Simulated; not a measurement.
Job for the program: R-wB97X-V/def2-TZVPPD on CHN (SMILES C#N). Files ending in .json are basis or fitting sets from the Basis Set Exchange.

Input:
```yaml
crystal:
  periodic: [false, false, false]
  atoms:
    - {symbol: C, position_ang: [-0.10278605, 0.99551745, 3.05019412]}
    - {symbol: N, position_ang: [-0.16310760, 0.34697049, 2.10989060]}
    - {symbol: H, position_ang: [-0.04639318, 1.60010089, 3.92788695]}
basis:
  gaussian:
    orbitals: def2-TZVPPD.json
hamiltonian:
  xc: {name: wB97X-V}
scf: {lower_state_search: off}
```

The log:

```
WARN dft: RAYON_NUM_THREADS=2 ignored (pool sized by the plan → 2); use --threads N
Functional definition: wB97X-V
these checks for a lower state are left out or cut short: stability, starts, cluster_reference, orbital_swaps, neighbouring_geometries, increment
integrals: 0.02 GiB planned
412 factors; their error is unknown
integrals: 0.05 GiB planned
112 factors; integrals over basis functions are off by at most 4.4e-5 eV
mean field: 0.24 GiB planned
mean field evaluation 1: about -2539.7603 eV, gradient 3.6e1 eV
mean field evaluation 2: about -2538.5318 eV, gradient 4.5e1 eV
mean field evaluation 4: about -2542.3585 eV, gradient 1.1e0 eV
mean field evaluation 8: about -2542.3639 eV, gradient 2.7e-1 eV
mean field evaluation 16: about -2542.3640 eV, gradient 8.0e-6 eV
mean field -2542.36395927 eV, -93.4301522270 hartree, gradient 8.0e-6 eV, S^2 0.000000; 0 other end points of the search recorded, 0 dependent functions left out
reference -2542.36395793 eV, -93.4301521778 hartree; 7, 7 occupied and 84, 84 virtual orbitals, 412 factors
Total energy: -2542.36395793 eV, -93.4301521778 hartree
Checks for a lower state left out: stability, starts, cluster_reference, orbital_swaps, neighbouring_geometries, increment
```

Self-consistency was reached.

Cost: roughly 1.4 core-seconds.
